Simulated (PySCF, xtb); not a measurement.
Bonds broken one at a time in the series silaethenyl-X. Gas-phase values, no solvent. One relaxed conformer stands for each flexible species; it need not be the lowest. Strings in code marks are SMILES.

Quantity: homolytic bond dissociation enthalpy at 298 K (no spin–orbit term), in eV. Thermal and zero-point terms are GFN2-xTB rigid-rotor harmonic values (xtb).

A: Si–O bond of `C=[SiH]O` (C–Si–O–H torsion 0°), giving `C=[SiH]` and `[OH]`
B: C–C bond of `C=[SiH]C(C)=O` (C–Si–C–O torsion 0°), giving `C=[SiH][C]=O` (C–Si–C–O torsion 104°) and `[CH3]`
C: B–Si bond of `B[SiH]=C` (H–B–Si–C torsion 180°), giving `C=[SiH]` and `[BH2]`
D: C–C bond of `C=[SiH]C(C)C` (C–Si–C–C torsion 1°), giving `C=[SiH][CH]C` (C–Si–C–C torsion 0°) and `[CH3]`
E: Si–S bond of `C=[SiH]S` (C–Si–S–H torsion 0°), giving `C=[SiH]` and `[SH]`
F: Si–C bond of `C=[SiH]CC` (C–Si–C–C torsion 1°), giving `C=[SiH]` and `[CH2]C`

Task: Put the candidates in order of homolytic bond dissociation enthalpy at 298 K (no spin–orbit term), lowest first, for PBE-D3(BJ)/def2-TZVP // PBE0-D3(BJ)/def2-TZVP (PySCF).

Result: B (3.02 eV), D (3.15 eV), F (3.53 eV), E (3.87 eV), C (3.99 eV), A (5.29 eV)
